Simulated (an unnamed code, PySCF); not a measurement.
Stretching the O2–H6 bond in CH4O (SMILES CO) (multiplicity 1 held, fragments rigid). Energies count from the point at 0.962 Å.
Geometry at that point (charge 0, multiplicity 1):
```xyz
6

C     -0.630     0.155     0.150
O      0.679    -0.248    -0.229
H     -0.799     0.050     1.228
H     -1.325    -0.502    -0.371
H     -0.846     1.188    -0.143
H      1.317     0.317     0.217
```

R- and RO- levels are restricted; in cc, def2 and unpolarised 6-31G sets they are followed outwards from rest. Active spaces are followed from a long bond inwards. Curves can end on different states.

Frozen-core correlation. Rows in 6-31G* carry no dispersion term and start afresh at each structure (6-31G* with six Cartesian d functions).

Run with the unnamed code (Gaussian orbitals); PySCF for 6-31G* rows. Values without a source in brackets are computed.

Energies in kcal/mol.

| R (Å) | R-HF/6-31G* | R-r2SCAN/cc-pVTZ | R-MP2/cc-pVTZ | R-SCS-MP2/cc-pVTZ | FIC-MRCISD on CASSCF(4,3)/cc-pVTZ | FIC-MRCISD+Q on CASSCF(4,3)/cc-pVTZ |
|---|---|---|---|---|---|---|
| 0.770 | 33.1 | 35.0 | 35.1 | 35.0 | 34.1 | 34.6 |
| 0.866 | 5.2 | 6.7 | 6.6 | 6.6 | 6.2 | 6.4 |
| 0.962 | 0.0 | 0.0 | 0.0 | 0.0 | 0.0 | 0.0 |
| 1.058 | 6.5 | 4.5 | 4.8 | 4.8 | 5.1 | 4.9 |
| 1.155 | 18.7 | 14.5 | 15.3 | 15.2 | 15.5 | 15.3 |
| 1.299 | 41.3 | 33.5 | 35.0 | 34.7 | 34.8 | 34.6 |
| 1.443 | 64.5 | 52.8 | 55.2 | 54.5 | 53.6 | 53.5 |
| 1.684 | 99.9 | 81.0 | 84.5 | 83.0 | 78.2 | 78.6 |
| 1.924 | 129.6 | 102.9 | 106.5 | 103.9 | 93.5 | 94.3 |
| 2.213 | 158.2 | 121.8 | 124.0 | 119.8 | 102.7 | 103.8 |
| 2.598 | 186.9 | 138.1 | 135.0 | 128.2 | 107.2 | 108.5 |
| 3.079 | 211.5 | 149.5 | 134.2 | 123.5 | 108.7 | 110.1 |

Doubts at one or more of the structures used: a restricted determinant that unrestricted orbitals would lower (R-HF/6-31G*, R-r2SCAN/cc-pVTZ, R-MP2/cc-pVTZ, R-SCS-MP2/cc-pVTZ); active orbitals that take no part (FIC-MRCISD on CASSCF(4,3)/cc-pVTZ, FIC-MRCISD+Q on CASSCF(4,3)/cc-pVTZ).

The unnamed code is an electronic-structure program.
